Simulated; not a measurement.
Compare A (`C=C(Cl)OC`) with its isomer B (`ClCC1CO1`).

Program: an electronic-structure code. Geometries: PBE0-D4/def2-TZVP. ΔE: electronic, gas phase. CBS: MP2 limit from def2 TZ/QZ plus the TZ coupled-cluster correction, frozen cores. DFT in def2-TZVPP. B3LYP here is the variant with VWN-RPA as its local correlation; programs differ in this. Each species was taken in one conformer, which may not be the lowest.

Which is lower in electronic energy at CCSD(T)/CBS, and by how much? (Estimate.)

The calculation gave: A, by 12.1 kJ/mol.

Give E(B) − E(A) in kJ/mol with HF/def2-TZVPP, ωB97M-V, B3LYP, B3LYP-D4, PBE-D4, CCSD(T)/def2-TZVPP, r2SCAN-D4. (An estimate is asked.)

The calculation gave: HF/def2-TZVPP 17.3, ωB97M-V 11.8, B3LYP 24.4, B3LYP-D4 26.2, PBE-D4 14.0, CCSD(T)/def2-TZVPP 11.9, r2SCAN-D4 15.7. None reverses the order clearly.

Largest T1 diagnostic: 0.011.

From PBE to PBE0 (25 % exact exchange), in def2-TZVPP and without D4, E(B) − E(A) moves by −7.3 kJ/mol. In def2-TZVPP, CCSD(T) changes the Hartree–Fock value by −5.5 kJ/mol (the triples alone add +2.5 kJ/mol) and MP2 changes it by −11.2 kJ/mol.

Wall-clock times of runs on species here (10 atoms): PBE-D4/def2-TZVPP single point (2 runs), 1.9 to 2.2 s each; PBE0-D4/def2-TZVP vibrational analysis, 2 min. They ran on 4 threads of Arm Neoverse V1 or Arm Neoverse V2. The hosts were shared, and the program was a development build.
